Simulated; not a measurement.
For Al2CdS4 (I-4, No. 82), RPBE (PAW) gives:

```
Item                       Result
-------------------  ------------
lattice constant a        5.731 Å
lattice parameter c      10.390 Å
cohesive energy      3.50 eV/atom
```

Problem. What does r²SCAN-D4 (PAW) give for the same quantities?

Solution. 
- lattice constant a: 5.564 Å (falls by 2.9 %)
- lattice parameter c: 10.117 Å (decreases by 2.6 %)
- cohesive energy: 4.14 eV/atom (increases by 0.64 eV/atom)

Changes are worked out from the printed values.

Unless a cell is named, each level is at its own relaxed cell (RPBE 24.37, r²SCAN-D4 22.37 Å³/atom).

The program's density-functional and Hartree–Fock values are scalar-relativistic unless marked +SOC, with PAW data made under PBE.
